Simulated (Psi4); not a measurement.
C2H7N, triplet, at the geometry of the source list (a higher spin typed on purpose: for a closed-shell molecule this is an excited state), atoms displaced at random by about 0.03 Å a coordinate; Psi4 1.11 with HF/STO-3G, gradient.

The Psi4 input:
```
memory 2 GB

molecule mol {
0 3
C     1.183031    0.222853    0.131333
N    -0.039788    0.227963   -0.668126
C    -1.220398   -0.045347    0.055850
H     1.352665   -0.733563    0.664218
H     1.100103    0.954404    0.933977
H     2.057797    0.444129   -0.508816
H     0.077765   -0.477747   -1.486846
H    -1.160747   -1.045865    0.610343
H    -2.042916   -0.061630   -0.523096
H    -1.365111    0.735548    0.835937
symmetry c1
no_reorient
no_com
}

set {
  basis sto-3g
  reference uhf
}

gradient('scf')
print_variables()
```

Q: What does Psi4 print? Leave out banner, timings and long lists.

A: 
```
gradient() will perform analytic gradient computation.

   => Loading Basis Set <=

    Name: STO-3G
    Role: ORBITAL
    Keyword: BASIS

         ---------------------------------------------------------
                                   SCF
               by Justin Turney, Rob Parrish, Andy Simmonett
                          and Daniel G. A. Smith
                              UHF Reference
         ---------------------------------------------------------

  ==> Geometry <==

    Molecular point group: c1
    Full point group: C1

    Geometry (in Angstrom), charge = 0, multiplicity = 3:

       Center              X                  Y                   Z               Mass
    ------------   -----------------  -----------------  -----------------  -----------------
         C            1.183031000000     0.222853000000     0.131333000000    12.000000000000
         N           -0.039788000000     0.227963000000    -0.668126000000    14.003074004430
         C           -1.220398000000    -0.045347000000     0.055850000000    12.000000000000
         H            1.352665000000    -0.733563000000     0.664218000000     1.007825032230
         H            1.100103000000     0.954404000000     0.933977000000     1.007825032230
         H            2.057797000000     0.444129000000    -0.508816000000     1.007825032230
         H            0.077765000000    -0.477747000000    -1.486846000000     1.007825032230
         H           -1.160747000000    -1.045865000000     0.610343000000     1.007825032230
         H           -2.042916000000    -0.061630000000    -0.523096000000     1.007825032230
         H           -1.365111000000     0.735548000000     0.835937000000     1.007825032230

  Running in c1 symmetry.

  Rotational constants: A =      1.05630  B =      0.31073  C =      0.27264 [cm^-1]
  Rotational constants: A =  31667.09954  B =   9315.45893  C =   8173.41021 [MHz]
  Nuclear repulsion =   84.430552919385704

  Charge       = 0
  Multiplicity = 3
  Electrons    = 26
  Nalpha       = 14
  Nbeta        = 12

  ==> Algorithm <==

  SCF Algorithm Type is DF.
  DIIS enabled.
  MOM disabled.
  Fractional occupation disabled.
  Guess Type is SAD.
  Energy threshold   = 1.00e-08
  Density threshold  = 1.00e-08
  Integral threshold = 1.00e-12

  ==> Primary Basis <==

  Basis Set: STO-3G
    Blend: STO-3G
    Number of shells: 16
    Number of basis functions: 22
    Number of Cartesian functions: 22
    Spherical Harmonics?: true
    Max angular momentum: 1

   => Loading Basis Set <=

    Name: (STO-3G AUX)
    Role: JKFIT
    Keyword: DF_BASIS_SCF

  ==> Integral Setup <==

  SCF_SUBTYPE=INCORE selected. In-core MEM_DF algorithm will be used.
  Using in-core AOs.

  ==> MemDFJK: Density-Fitted J/K Matrices <==

    J tasked:                   Yes
    K tasked:                   Yes
    wK tasked:                   No
    Algorithm:                 Core
    Schwarz Cutoff:           1E-12
    Mask sparsity (%):       0.4132
    Fitting Condition:        1E-10

   => Auxiliary Basis Set <=

  Basis Set: (STO-3G AUX)
    Blend: DEF2-UNIVERSAL-JKFIT
    Number of shells: 117
    Number of basis functions: 353
    Number of Cartesian functions: 411
    Spherical Harmonics?: true
    Max angular momentum: 4

  Minimum eigenvalue in the overlap matrix is 2.0773274021E-01.
  Reciprocal condition number of the overlap matrix is 8.4323730543E-02.
    Using symmetric orthogonalization.

  ==> Pre-Iterations <==

  SCF Guess: Superposition of Atomic Densities via on-the-fly atomic UHF (no occupation information).

   -------------------------
    Irrep   Nso     Nmo
   -------------------------
     A         22      22
   -------------------------
    Total      22      22
   -------------------------

  ==> Iterations <==

                           Total Energy        Delta E     RMS |[F,P]|

   @DF-UHF iter SAD:  -129.87132422214188   -1.29871e+02   0.00000e+00
[...]
  @DF-UHF Final Energy:  -132.21823977956393
    Total Energy =                       -132.2182397795639304
[...]
 ------------------------------------------------------------------------------------

 L = 1.  Multiply by 2.5417464519 to convert [e a0] to [Debye]
 Dipole X            :          0.8628854           -0.9130439           -0.0501585
 Dipole Y            :         -4.3814023            4.6790620            0.2976598
 Dipole Z            :          6.7034933           -5.7222173            0.9812760
 Magnitude           :                                                    1.0266546

 ------------------------------------------------------------------------------------

         ------------------------------------------------------------
                                   SCF GRAD
                          Rob Parrish, Justin Turney,
                       Andy Simmonett, and Alex Sokolov
         ------------------------------------------------------------

  ==> Geometry <==

    Molecular point group: c1
    Full point group: C1

    Geometry (in Angstrom), charge = 0, multiplicity = 3:

       Center              X                  Y                   Z               Mass
    ------------   -----------------  -----------------  -----------------  -----------------
         C            1.183031000000     0.222853000000     0.131333000000    12.000000000000
         N           -0.039788000000     0.227963000000    -0.668126000000    14.003074004430
         C           -1.220398000000    -0.045347000000     0.055850000000    12.000000000000
         H            1.352665000000    -0.733563000000     0.664218000000     1.007825032230
         H            1.100103000000     0.954404000000     0.933977000000     1.007825032230
         H            2.057797000000     0.444129000000    -0.508816000000     1.007825032230
         H            0.077765000000    -0.477747000000    -1.486846000000     1.007825032230
         H           -1.160747000000    -1.045865000000     0.610343000000     1.007825032230
         H           -2.042916000000    -0.061630000000    -0.523096000000     1.007825032230
         H           -1.365111000000     0.735548000000     0.835937000000     1.007825032230

  Nuclear repulsion =   84.430552919385704

  ==> Basis Set <==

  Basis Set: STO-3G
    Blend: STO-3G
    Number of shells: 16
    Number of basis functions: 22
    Number of Cartesian functions: 22
    Spherical Harmonics?: true
    Max angular momentum: 1

  ==> DFJKGrad: Density-Fitted SCF Gradients <==

    Gradient:                    1
    J tasked:                  Yes
    K tasked:                  Yes
    wK tasked:                  No
    Integrals threads:           1
    Schwarz Cutoff:          1E-12
    Fitting Condition:       1E-10

   => Auxiliary Basis Set <=

  Basis Set: (STO-3G AUX)
    Blend: DEF2-UNIVERSAL-JKFIT
    Number of shells: 117
    Number of basis functions: 353
    Number of Cartesian functions: 411
    Spherical Harmonics?: true
    Max angular momentum: 4

  -Total Gradient:
     Atom            X                  Y                   Z
    ------   -----------------  -----------------  -----------------
       1       -0.021915445090    -0.029965697944    -0.031114872129
       2       -0.002260303432    -0.186328224746    -0.282757404599
       3       -0.018670098135    -0.011707503985    -0.137410569962
       4        0.011207106919    -0.003551836415     0.020245534843
       5       -0.010554183344    -0.008401007871    -0.001878239825
       6        0.014093794997     0.003231935960    -0.006795494669
       7       -0.043742388931     0.253985889492     0.348017362974
       8       -0.007293551742    -0.033974461490     0.025937305339
       9        0.070520078800     0.001919118995     0.061609983532
      10        0.008614989958     0.014791788003     0.004146394495

  Variable Map:
  ----------------------------------------------------------------------------
[...]
  Array Variable Map:
  ----------------------------------------------------------------------------
[...]
[...]
```
